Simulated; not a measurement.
A geometry relaxed with B3LYP-D3(BJ)/def2-TZVP, charge 1, multiplicity 3:

```xyz
2

C      0.5712     0.0000     0.0000
H     -0.5712     0.0000     0.0000
```

**Question.** Write the SMILES and the bond lengths and angles.

**Answer.** `[CH+]`
Bonds (Å): C1–H2 1.142.
